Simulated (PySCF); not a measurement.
# BH₆PSi: core binding energies at several levels of theory, part 3 of 3

PySCF 2.14.0. Atoms count from 0. The steps go on from the part before.

**10. Core holes by ΔSCF: SCAN, non-relativistic**

Job settings and geometry (Å):

```
{"job": {"kind": "xps", "x2c": false}, "charge": 0, "multiplicity": 1}
B     -1.765404    -0.384509    -0.240524
P     -0.479977     0.065254     1.013667
Si     1.410772     0.496222    -0.111458
H     -2.570566    -1.250439    -0.001282
H     -1.865248     0.298829    -1.230726
H     -0.202174    -1.108859     1.761794
H      1.915761    -0.667767    -0.899490
H      2.465890     0.914724     0.857679
H      1.086985     1.625987    -1.029909
```

With the program's defaults for keys left out, this is: delta-SCF UKS SCAN, pcX-2 on the ionised atom, pcseg-1 elsewhere, non-relativistic.

The program printed:

```text
ground state, core basis on atom 0 (B), 111 functions
  cycle   1  E = -659.23230999  |g| = 2.22e-01
  cycle   2  E = -659.22158074  |g| = 2.70e-01
  cycle   3  E = -659.25091234  |g| = 5.12e-02
  cycle   4  E = -659.25169472  |g| = 2.67e-02
  cycle   5  E = -659.25196489  |g| = 4.93e-03
  cycle   6  E = -659.25197689  |g| = 8.76e-04
  cycle   7  E = -659.25197882  |g| = 3.47e-04
  E(ground) = -659.30632550 Eh
hole in B 1s of atom 0
  cycle   1  E = -651.63127148  |g| = 1.15e+00
  cycle   2  E = -650.09241126  |g| = 1.83e+00
  cycle   3  E = -651.89439307  |g| = 4.41e-01
  cycle   4  E = -651.86238981  |g| = 5.02e-01
  cycle   5  E = -652.06055926  |g| = 9.04e-02
  cycle   6  E = -652.06760638  |g| = 4.01e-02
  cycle   7  E = -652.06990836  |g| = 2.93e-02
  cycle   8  E = -652.07113688  |g| = 2.74e-02
  cycle   9  E = -652.07239886  |g| = 1.95e-02
  cycle  10  E = -652.07293070  |g| = 8.71e-03
  cycle  11  E = -652.07300130  |g| = 2.69e-03
  cycle  12  E = -652.07301362  |g| = 1.04e-03
  cycle  13  E = -652.07301490  |g| = 4.29e-04
  E(ion) = -652.12810746 Eh   <S^2> = 1.1859   hole on atom = 1.000   binding energy = 195.329 eV
ground state, core basis on atom 1 (P), 122 functions
  cycle   1  E = -659.29028501  |g| = 4.99e-02
  cycle   2  E = -659.29001495  |g| = 5.16e-02
  cycle   3  E = -659.29059093  |g| = 1.02e-02
  cycle   4  E = -659.29062025  |g| = 5.19e-03
  cycle   5  E = -659.29063090  |g| = 1.10e-03
  cycle   6  E = -659.29063229  |g| = 7.52e-05
  E(ground) = -659.31385231 Eh
hole in P 1s of atom 1
  cycle   1  E = -579.35811564  |g| = 4.68e+00
  cycle   2  E = -579.54442925  |g| = 2.15e+00
  cycle   3  E = -579.84106070  |g| = 9.97e-01
  cycle   4  E = -580.42646361  |g| = 3.49e-01
  cycle   5  E = -580.50050965  |g| = 1.21e-01
  cycle   6  E = -580.50854687  |g| = 4.13e-02
  cycle   7  E = -580.50951074  |g| = 7.71e-03
  cycle   8  E = -580.50953803  |g| = 4.11e-03
  cycle   9  E = -580.50954742  |g| = 3.58e-04
  E(ion) = -580.53255805 Eh   <S^2> = 0.7520   hole on atom = 1.000   binding energy = 2143.748 eV
hole in P 2p of atom 1
  cycle   1  E = -653.86861212  |g| = 1.38e+00
  cycle   2  E = -653.71857523  |g| = 1.21e+00
  cycle   3  E = -654.21808611  |g| = 2.57e-01
  cycle   4  E = -654.25896214  |g| = 1.02e-01
  cycle   5  E = -654.26464648  |g| = 4.24e-02
  cycle   6  E = -654.26569982  |g| = 9.90e-03
  cycle   7  E = -654.26576017  |g| = 3.05e-03
  cycle   8  E = -654.26576609  |g| = 1.15e-03
  cycle   9  E = -654.26576656  |g| = 2.69e-04
  E(ion) = -654.30083197 Eh   <S^2> = 0.7546   hole on atom = 1.002   binding energy = 136.411 eV
  2p3/2 = 136.167 eV   2p1/2 = 137.044 eV
ground state, core basis on atom 2 (Si), 122 functions
  cycle   1  E = -659.29535299  |g| = 4.08e-02
  cycle   2  E = -659.29452390  |g| = 5.64e-02
  cycle   3  E = -659.29574753  |g| = 1.09e-02
  cycle   4  E = -659.29579016  |g| = 4.57e-03
  cycle   5  E = -659.29579938  |g| = 5.82e-04
  cycle   6  E = -659.29579936  |g| = 1.25e-04
  E(ground) = -659.30744395 Eh
hole in Si 1s of atom 2
  cycle   1  E = -590.51902408  |g| = 4.32e+00
  cycle   2  E = -590.45549832  |g| = 2.16e+00
  cycle   3  E = -591.03907950  |g| = 8.30e-01
  cycle   4  E = -591.48938973  |g| = 3.34e-01
  cycle   5  E = -591.57309411  |g| = 8.14e-02
  cycle   6  E = -591.57652319  |g| = 4.14e-02
  cycle   7  E = -591.57773708  |g| = 1.41e-02
  cycle   8  E = -591.57789618  |g| = 3.55e-03
  cycle   9  E = -591.57790590  |g| = 1.19e-03
  cycle  10  E = -591.57790663  |g| = 2.40e-04
  E(ion) = -591.59690190 Eh   <S^2> = 0.7526   hole on atom = 1.000   binding energy = 1842.498 eV
hole in Si 2p of atom 2
  cycle   1  E = -655.00891190  |g| = 1.22e+00
  cycle   2  E = -654.74847352  |g| = 1.16e+00
  cycle   3  E = -655.26039672  |g| = 3.06e-01
  cycle   4  E = -655.33098634  |g| = 1.00e-01
  cycle   5  E = -655.33830519  |g| = 2.89e-02
  cycle   6  E = -655.33885157  |g| = 1.02e-02
  cycle   7  E = -655.33892766  |g| = 3.73e-03
  cycle   8  E = -655.33893856  |g| = 1.05e-03
  cycle   9  E = -655.33893902  |g| = 2.85e-04
  E(ion) = -655.36235786 Eh   <S^2> = 0.7530   hole on atom = 1.002   binding energy = 107.351 eV
  2p3/2 = 107.125 eV   2p1/2 = 107.742 eV
```

It took 12 s on 1 thread of Arm Neoverse V2, shared host; peak memory 0.45 GiB.

Binding energies by hole, beside the orbital energy of the ground state; the difference holds orbital relaxation and, for a density functional, its self-interaction error:

```tsv
hole	stands for	environment	ΔSCF (eV; 2p as the shell's mean)	−ε (eV)	⟨S²⟩
B1s on B0	B0	boron bonded to P, 2 H	195.33 (doubtful)	180.5	1.186
P1s on P1	P1	phosphorus bonded to B, Si, H	2143.75	2087.1	0.752
P2p on P1	P1	phosphorus bonded to B, Si, H	136.46	125.8	0.755
Si1s on Si2	Si2	silicon bonded to P, 3 H	1842.50	1789.7	0.753
Si2p on Si2	Si2	silicon bonded to P, 3 H	107.33	96.7	0.753
```

Doubtful: the ion did not converge, its hole moved, or its ⟨S²⟩ is well above 0.75.

With the spin-orbit splitting: P1 2p3/2 136.17, 2p1/2 137.04 eV; Si2 2p3/2 107.13, 2p1/2 107.74 eV. The table gives each 2p level as the mean over the whole 2p shell (two parts 2p3/2, one part 2p1/2), which differs a little from the single hole in the log.

**11. Summary of results**

This closing draws on all 3 parts.

```
                                           quantity                  value
                                        point group                     C1
               rotational constants (main isotopes)  14.69, 3.76, 3.20 GHz
                   P1s binding energies, SCAN/pcX-2          P1 2149.59 eV
                   P2p binding energies, SCAN/pcX-2           P1 136.41 eV
                  Si1s binding energies, SCAN/pcX-2         Si2 1846.84 eV
                  Si2p binding energies, SCAN/pcX-2          Si2 107.29 eV
                  P1s binding energies, B3LYP/pcX-2          P1 2147.79 eV
                  P2p binding energies, B3LYP/pcX-2           P1 136.19 eV
                 Si1s binding energies, B3LYP/pcX-2         Si2 1845.46 eV
                 Si2p binding energies, B3LYP/pcX-2          Si2 107.22 eV
                   P1s binding energies, PBE0/pcX-2          P1 2147.12 eV
                   P2p binding energies, PBE0/pcX-2           P1 135.98 eV
                  Si1s binding energies, PBE0/pcX-2         Si2 1844.63 eV
                  Si2p binding energies, PBE0/pcX-2          Si2 106.91 eV
                    P1s binding energies, PBE/pcX-2          P1 2145.96 eV
                    P2p binding energies, PBE/pcX-2           P1 135.70 eV
                   Si1s binding energies, PBE/pcX-2         Si2 1843.52 eV
                   Si2p binding energies, PBE/pcX-2          Si2 106.60 eV
                     B1s binding energies, HF/pcX-2           B0 195.99 eV
                     P1s binding energies, HF/pcX-2          P1 2150.22 eV
                     P2p binding energies, HF/pcX-2           P1 135.63 eV
                    Si1s binding energies, HF/pcX-2         Si2 1847.65 eV
                    Si2p binding energies, HF/pcX-2          Si2 106.65 eV
                   P1s binding energies, SCAN/pcX-1          P1 2149.64 eV
                   P2p binding energies, SCAN/pcX-1           P1 136.53 eV
                  Si1s binding energies, SCAN/pcX-1         Si2 1846.88 eV
                  Si2p binding energies, SCAN/pcX-1          Si2 107.41 eV
               P1s binding energies, SCAN/def2-TZVP          P1 2153.64 eV
               P2p binding energies, SCAN/def2-TZVP           P1 136.75 eV
              Si1s binding energies, SCAN/def2-TZVP         Si2 1850.70 eV
              Si2p binding energies, SCAN/def2-TZVP          Si2 107.54 eV
 P1s binding energies, SCAN/pcX-2, non-relativistic          P1 2143.75 eV
 P2p binding energies, SCAN/pcX-2, non-relativistic           P1 136.46 eV
Si1s binding energies, SCAN/pcX-2, non-relativistic         Si2 1842.50 eV
Si2p binding energies, SCAN/pcX-2, non-relativistic          Si2 107.33 eV
```

**Reading.** Over 9 steps the energy fell by 0.173 eV; of the close pairs, B0–H3 changed most, 1.138 to 1.206 Å.
